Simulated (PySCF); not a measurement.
**HNCO (isocyanic acid) at 6 levels**

Wanted: a comparison of 6 runs (HF/3-21G, BHLYP/def2-TZVPP, CAM-B3LYP/def2-TZVPP, M06-2X/def2-TZVPP, PBE0/def2-TZVPP, r2SCAN/def2-TZVPP) of HNCO (isocyanic acid). Input form: a Python script.

The calculation is run with PySCF 2.14.0.

1 further run of the same task is left out (set aside as unsound or not needed). Runs told in other sessions of the task aren't counted.

**1. The system as given**

HNCO: 4 atoms, total charge 0, spin state singlet. As SMILES, `N=C=O`. The N1–H4 distance was set to 2.209 Å, away from the relaxed value. At this shape a bond of the SMILES string is far longer than usual.

Bond lengths: N1–C2 1.208 Å, C2–O3 1.161 Å. Angles: N1–C2–O3 173.0°.

**2. A single-point energy at HF/3-21G (run 1)**

File input.py:

```python
from pyscf import gto, scf

mol = gto.M(
    atom='''
N     -1.118368    -0.683174    -1.740602
C     -2.946300     0.359199    -0.854321
O     -4.835082     1.274582    -0.217483
H      2.681521    -0.784614    -0.013606
''',
    basis='3-21g',
    verbose=3,
    unit='bohr',
    max_memory=1860,
    charge=0,
    spin=0,
)

myscf = scf.RHF(mol)
myscf.conv_tol = 1e-10
myscf.kernel()
if not myscf.converged:
    myscf = myscf.newton().run(myscf.mo_coeff, myscf.mo_occ)

energy = myscf.e_tot
print('E(%s) = %.9f' % ('HF', energy))
```

The run is started by

```bash
$ OMP_NUM_THREADS=1 python input.py
```

Log:

```text
converged SCF energy = -166.573910352184
E(HF) = -166.573910352
```

Run time: 0.5 s. Hardware: 1 thread of Arm Neoverse V2, shared host; peak memory 0.1 GiB.

**3. A single-point energy at BHLYP/def2-TZVPP (run 2)**

File job.py:

```python
from pyscf import gto, dft

molecule = gto.Mole()
molecule.atom = [
    ('N', (-0.591815, -0.361520, -0.921087)),
    ('C', (-1.559115, 0.190080, -0.452087)),
    ('O', (-2.558615, 0.674480, -0.115087)),
    ('H', (1.419000, -0.415200, -0.007200)),
]
molecule.verbose = 3
molecule.basis = 'def2-tzvpp'
molecule.max_memory = 1860
molecule.build()

mf = dft.RKS(molecule, xc='bhandhlyp')
mf.conv_tol = 1e-10
mf.grids.level = 5
mf.kernel()
if not mf.converged:
    mf = mf.newton().run(mf.mo_coeff, mf.mo_occ)

e_tot = mf.e_tot
print(f'total energy: {e_tot:.8f} hartree')
```

The run is started by

```bash
$ OMP_NUM_THREADS=1 python job.py
```

Log:

```text
converged SCF energy = -168.447721455941
total energy: -168.44772146 hartree
```

It took 12 s on 1 thread of Arm Neoverse V2, shared host; peak memory 0.53 GiB.

Runs 3 to 5 aren't shown in full; the table further down has their settings and results.

**4. The energy at r2SCAN/def2-TZVPP (run 6)**

File calc.py:

```python
from pyscf import gto, dft

mol = gto.M(
    atom=[
    ('N', (-0.591815, -0.361520, -0.921087)),
    ('C', (-1.559115, 0.190080, -0.452087)),
    ('O', (-2.558615, 0.674480, -0.115087)),
    ('H', (1.419000, -0.415200, -0.007200)),
],
    verbose=3,
    spin=0,
    basis='def2-tzvpp',
    max_memory=1860,
)

mf = dft.RKS(mol)
mf.xc = 'r2scan'
mf.conv_tol = 1e-10
mf.grids.level = 5
mf.kernel()
if not mf.converged:
    mf = mf.newton().run(mf.mo_coeff, mf.mo_occ)

e_tot = mf.e_tot
print('E(%s) = %.9f' % ('R2SCAN', e_tot))
```

The run is started by

```bash
$ OMP_NUM_THREADS=1 python calc.py
```

Log:

```text
converged SCF energy = -168.480895152326
E(R2SCAN) = -168.480895152
```

Run time: 34 s. Hardware: 1 thread of Arm Neoverse V2, shared host; peak memory 0.59 GiB.

**5. Overview of the runs**

```csv
run,level,integration grid,energy (Eh),dipole moment (D),HOMO energy (eV),LUMO energy (eV),wall time
1,HF/3-21G,–,-166.573910,3.36,-10.40,-2.40,0.5 s
2,BHLYP/def2-TZVPP,5,-168.447721,2.90,-9.73,-5.11,12 s
3,CAM-B3LYP/def2-TZVPP,5,-168.484638,2.82,-9.94,-4.90,21 s
4,M06-2X/def2-TZVPP,5,-168.481436,3.10,-9.84,-5.12,28 s
5,PBE0/def2-TZVPP,5,-168.368424,2.60,-8.54,-5.86,12 s
6,r2SCAN/def2-TZVPP,5,-168.480895,2.28,-7.44,-6.56,34 s
```

**6. Outcome**

| quantity | value |
| --- | --- |
| run 6: total energy | -168.48090 Eh |
| run 6: dipole moment | 2.28 D |
| run 6: HOMO energy | -7.44 eV |
| run 6: LUMO energy | -6.56 eV |
| run 6: HOMO–LUMO gap | 0.88 eV |

What this shows: The dipole moment (its size) runs from 2.28 D (r2SCAN/def2-TZVPP) to 3.36 D (HF/3-21G). The two ends differ in method and basis. The HOMO–LUMO gap runs from 0.88 eV (r2SCAN/def2-TZVPP) to 8.00 eV (HF/3-21G). Totals of different functionals can't be ranked against each other. In all runs a closed-shell determinant meets a far-stretched bond; if it breaks into open shells, such a determinant describes it badly, and no broken-symmetry solution was shown. All runs together took 1.8 min, the longest 34 s.
